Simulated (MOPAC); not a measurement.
# SiNH4 (SMILES N[SiH2]): AM1

Aim: the vertical ionisation energy of SiNH4 at AM1, from 2 runs. 

Program for the calculation: MOPAC 23.2.5.

15 further runs of the same task are left out: 15 set aside as unsound or not needed.

### Step 1. The molecule

SiNH4 has 6 atoms, charge 0, and is taken as a doublet. As SMILES, `N[SiH2]`. Geometry: optimised at AM1. This is one conformer, not always the lowest.

Bond lengths: N1–Si2 1.677 Å, N1–H3 0.984 Å, N1–H4 0.984 Å, Si2–H5 1.461 Å, Si2–H6 1.461 Å. Angles: N1–Si2–H5 115.9°, N1–Si2–H6 115.9°, Si2–N1–H3 123.8°, Si2–N1–H4 123.8°, H5–Si2–H6 113.0°, H3–N1–H4 112.4°.

### Step 2. Vibrational wavenumbers at AM1

File mol.mop:

```
am1 uhf thermo(200,600,200) force aux(precision=6) threads=1
H4NSi

N 0.016506 1 -0.863462 1 0.093188 1
Si 0.241613 1 0.797882 1 0.119669 1
H 0.491580 1 -1.470325 1 -0.518954 1
H -0.570854 1 -1.346057 1 0.718336 1
H 0.749627 1 1.393001 1 -1.113600 1
H -0.831655 1 1.577676 1 0.730609 1
```

Command:

```
$ mopac mol.mop
```

mol.out:

```text
MOPAC v23.2.5
AM1 CALCULATION RESULTS
[...]
           Empirical Formula: H4 N Si  =     6 atoms
      MOLECULAR POINT GROUP   :   Cs
[...]
 DIPOLE           X         Y         Z       TOTAL
 POINT-CHG.    -0.077     0.026    -0.883     0.886
 HYBRID        -1.336    -0.028     0.952     1.640
 SUM           -1.413    -0.002     0.069     1.414
          GRADIENT NORM =   0.05473
[...]
          ZERO POINT ENERGY      25.859 KCAL/MOL
[...]
 FREQUENCY           317.34         N 1 -- H 3         +34.0% ( 84.1%)      0.1%
[...]
 FREQUENCY           478.28         Si2 -- H 5         +47.2% ( 64.6%)      0.5%
[...]
 FREQUENCY          2255.23         Si2 -- H 6         +49.9% ( 71.2%)     98.7%
[...]
 FREQUENCY          2258.99         Si2 -- H 5         +49.9% ( 70.2%)     98.1%
[...]
 FREQUENCY          3546.00         N 1 -- H 4         +49.6% ( 72.2%)     97.6%
[...]
 FREQUENCY          3604.05         N 1 -- H 3         +49.8% ( 69.4%)     97.5%
[...]
   TEMP. (K)   PARTITION FUNCTION   H.O.F.    ENTHALPY  HEAT CAPACITY ENTROPY
                                   KCAL/MOL   CAL/MOLE    CAL/K/MOL  CAL/K/MOL
 298.00  VIB.     0.1658D+01                   709.3076     6.5607     3.3853
         ROT.     0.6181D+04                   888.2803     2.9808    20.3276
         INT.     0.1025D+05                  1597.5879     9.5415    23.7128
         TRA.     0.3028D+27                  1480.4672     4.9680    37.4091
         TOT.                       -5.423    3078.0550    14.5095    61.1219
 200.00  VIB.     0.1189D+01                   208.9273     3.5515     1.3891
         ROT.     0.3398D+04                   596.1613     2.9808    19.1389
[...]
           FORCE CONSTANT IN CARTESIAN COORDINATES (Millidynes/A)
    ATOM   CHEMICAL       X               Y               Z
   NUMBER   SYMBOL  FORCE CONSTANT  FORCE CONSTANT  FORCE CONSTANT
      1       N       10.780447        9.960333        0.708505
      2      Si        7.007285        4.511414        1.032291
      3       H        2.850391        5.292999        0.117054
      4       H        2.850475        5.279375        0.130593
      5       H        0.805303        2.051183        0.427476
      6       H        0.805273        2.137832        0.340856
[...]
 * JOB ENDED NORMALLY *
[...]
```

It took 0.12 s on 1 thread of Arm Neoverse N1, shared host.

### Step 3. The singlet cation: the energy at AM1

File h4nsi.mop:

```
CHARGE=1 1SCF DISP SINGLET AM1 AUX(PRECISION=6) T=10M THREADS=1
energy of H4NSi

N      0.016506 +1    -0.863462 +1     0.093188 +1
Si     0.241613 +1     0.797882 +1     0.119669 +1
H      0.491580 +1    -1.470325 +1    -0.518954 +1
H     -0.570854 +1    -1.346057 +1     0.718336 +1
H      0.749627 +1     1.393001 +1    -1.113600 +1
H     -0.831655 +1     1.577676 +1     0.730609 +1
```

Command:

```
$ mopac h4nsi.mop
```

h4nsi.out:

```text
MOPAC v23.2.5
AM1 CALCULATION RESULTS

 *  AM1        - The AM1 Hamiltonian to be used
 *  SINGLET    - SPIN STATE DEFINED AS A SINGLET
 *
 *
 *
 *                 CHARGE ON SYSTEM = +1
 *
 *
 *
 *  1SCF       - DO 1 SCF AND THEN STOP
 *  THREADS=1  - MULTI-THREADING NOT USED
 *  AUX        - OUTPUT AUXILIARY INFORMATION
 *  DISP       - PRINT DISPERSION AND HYDROGEN BOND ENERGIES
CHARGE=1 1SCF DISP SINGLET AM1 AUX(PRECISION=6) T=10M THREADS=1
 energy of H4NSi

   ATOM   CHEMICAL          X               Y               Z
  NUMBER   SYMBOL      (ANGSTROMS)     (ANGSTROMS)     (ANGSTROMS)

     1       N          0.01650600  *  -0.86346200  *   0.09318800  *
     2      Si          0.24161300  *   0.79788200  *   0.11966900  *
     3       H          0.49158000  *  -1.47032500  *  -0.51895400  *
     4       H         -0.57085400  *  -1.34605700  *   0.71833600  *
     5       H          0.74962700  *   1.39300100  *  -1.11360000  *
     6       H         -0.83165500  *   1.57767600  *   0.73060900  *

          CARTESIAN COORDINATES

    NO.       ATOM           X           Y           Z

     1         N          0.0165     -0.8635      0.0932
     2        Si          0.2416      0.7979      0.1197
     3         H          0.4916     -1.4703     -0.5190
     4         H         -0.5709     -1.3461      0.7183
     5         H          0.7496      1.3930     -1.1136
     6         H         -0.8317      1.5777      0.7306

           Empirical Formula: H4 N Si  =     6 atoms

      MOLECULAR POINT GROUP   :   Cs

 SINGLET STATE CALCULATION

      RHF CALCULATION, NO. OF DOUBLY OCCUPIED LEVELS = 6

 -------------------------------------------------------------------------------
 CHARGE=1 1SCF DISP SINGLET AM1 AUX(PRECISION=6) T=10M THREADS=1
 energy of H4NSi

     1SCF WAS SPECIFIED, SO BFGS WAS NOT USED
     SCF FIELD WAS ACHIEVED

                              AM1 CALCULATION

          FINAL HEAT OF FORMATION =        165.68749 KCAL/MOL =     693.23645 KJ/MOL

          TOTAL ENERGY            =      -7804.79880 KCAL/MOL = ELECTRONIC ENERGY + CORE-CORE REPULSION
          ENERGY OF ATOMS         =       7970.48629 KCAL/MOL
                              SUM =        165.68749 KCAL/MOL
          DISPERSION ENERGY       =          0.00000 KCAL/MOL
                              SUM =        165.68749 KCAL/MOL = FINAL HEAT OF FORMATION

          TOTAL ENERGY            =       -338.44811 EV
          ELECTRONIC ENERGY       =       -776.22220 EV
          CORE-CORE REPULSION     =        437.77409 EV
          COSMO AREA              =         89.19 SQUARE ANGSTROMS
          COSMO VOLUME            =         75.20 CUBIC ANGSTROMS

          IONIZATION POTENTIAL    =         17.660204 EV
          HOMO LUMO ENERGIES (EV) =        -17.660 -7.240
          NO. OF FILLED LEVELS    =          6
          MOLECULAR WEIGHT        =         46.1238         POINT GROUP:  Cs

          MOLECULAR DIMENSIONS (Angstroms)

            Atom       Atom       Distance
            H     6    H     3     3.55002
            H     5    H     4     3.33566
           Si     2    H     5     0.37136

          SCF CALCULATIONS        =          1

          WALL-CLOCK TIME         =      0.008 SECONDS
          COMPUTATION TIME        =      0.010 SECONDS

   ATOM   CHEMICAL          X               Y               Z
  NUMBER   SYMBOL      (ANGSTROMS)     (ANGSTROMS)     (ANGSTROMS)

     1       N          0.01650600  *  -0.86346200  *   0.09318800  *
     2      Si          0.24161300  *   0.79788200  *   0.11966900  *
     3       H          0.49158000  *  -1.47032500  *  -0.51895400  *
     4       H         -0.57085400  *  -1.34605700  *   0.71833600  *
     5       H          0.74962700  *   1.39300100  *  -1.11360000  *
     6       H         -0.83165500  *   1.57767600  *   0.73060900  *

                             CARTESIAN COORDINATES

   1    N        0.016506000    -0.863462000     0.093188000
   2   Si        0.241613000     0.797882000     0.119669000
   3    H        0.491580000    -1.470325000    -0.518954000
   4    H       -0.570854000    -1.346057000     0.718336000
   5    H        0.749627000     1.393001000    -1.113600000
   6    H       -0.831655000     1.577676000     0.730609000

           Empirical Formula: H4 N Si  =     6 atoms

      MOLECULAR POINT GROUP   :   Cs

                  EIGENVALUES
 -39.30008 -23.46012 -23.13913 -19.89166 -17.94663 -17.66020  -7.23952  -4.60144
  -4.16267  -4.08398  -0.86361  -0.05073

              NET ATOMIC CHARGES AND DIPOLE CONTRIBUTIONS

  ATOM NO.   TYPE          CHARGE      No. of ELECS.   s-Pop       p-Pop
    1          N          -0.561789        5.5618     1.50516     4.05663
    2         Si           1.282268        2.7177     0.88322     1.83451
    3          H           0.252629        0.7474     0.74737
    4          H           0.252641        0.7474     0.74736
    5          H          -0.112858        1.1129     1.11286
    6          H          -0.112891        1.1129     1.11289
 DIPOLE           X         Y         Z       TOTAL
 POINT-CHG.     0.678     1.126     0.468     1.395
 HYBRID         0.178    -1.253     0.278     1.296
 SUM            0.856    -0.127     0.747     1.143

          ATOMIC ORBITAL ELECTRON POPULATIONS

     Atom    s        px        py        pz
    1  N   1.50516   1.42225   1.26181   1.37257
    2 Si   0.88322   0.58119   0.59641   0.65692
    3  H   0.74737
    4  H   0.74736
    5  H   1.11286
    6  H   1.11289

 *                    *
 * JOB ENDED NORMALLY *
 *                    *

 TOTAL JOB TIME:             0.02 SECONDS

 == MOPAC DONE ==
```

It took 0.04 s on 1 thread of Arm Neoverse N1, shared host.

### Step 4. Outcome

At AM1:

```
                                          quantity           value
                     run 2, AM1: heat of formation   -5.4 kcal/mol
            run 2, AM1: lowest harmonic wavenumber        317 cm⁻¹
           run 2, AM1: highest harmonic wavenumber       3604 cm⁻¹
                     run 2, AM1: zero-point energy    108.2 kJ/mol
                      singlet cation: total energy    -12.43774 Eh
                       singlet cation: HOMO energy       -17.66 eV
                       singlet cation: LUMO energy        -7.24 eV
                     singlet cation: HOMO–LUMO gap        10.42 eV
                 singlet cation: heat of formation  165.7 kcal/mol
vertical ionisation energy (to the singlet cation)        7.420 eV
```

**Reading.** The vertical ionisation energy comes to 7.42 eV (716 kJ/mol). Only the singlet of the ionised species was computed; a triplet could lie lower. All 12 modes (run 2, AM1) are real, so the shape is a minimum at this level.
